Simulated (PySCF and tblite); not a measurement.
Values are calculated unless marked as measured or tabulated.
C₅H₈, numbered as in [CH2:1]=[CH:2]/[CH:3]=[CH:4]/[CH3:5].

Conformers came from 60 starts (ETKDG and KDG, MMFF94s, GFN2-xTB); geometries are PBE0-D3(BJ)/def2-SVP. Energies: TPSS-D3(BJ)/def2-TZVP, with GFN2-xTB thermal terms (modes under about 100 cm⁻¹ blended into free rotors). Symmetry numbers and mirror images are counted. Conformers within 3 kcal/mol (GFN2-xTB free energy) were kept, 3 at most. (PySCF 2.14, tblite 0.8.)

Rotational constants are equilibrium values for the commonest isotopes; dipoles come from the energy level named.

Torsions listed: C1–C2–C3–C4. Of a mirror pair one member is shown.

| conformer | shape | symmetry | weight % |
| --- | --- | --- | --- |
| 1 | 180° | Cs | 99.3 |
| 2 | 29° | C1 (pair) | 0.7 |

Sets of constants, in random order:

| set | A (MHz) | B (MHz) | C (MHz) | abs μa (D) | abs μb (D) | abs μc (D) |
| --- | --- | --- | --- | --- | --- | --- |
| P | 28644 | 2156 | 2030 | 0.68 | 0.07 | 0.00 |
| Q | 18113 | 2493 | 2244 | 0.55 | 0.03 | 0.02 |

Problem. Match each set to its conformer.

Solution. P is conformer 1, Q is conformer 2.

Run time: the calculation behind this (13 atoms in its input) took 2.2 min of wall time on one thread of Arm Neoverse V1. The host was shared with other jobs, which can slow a run.
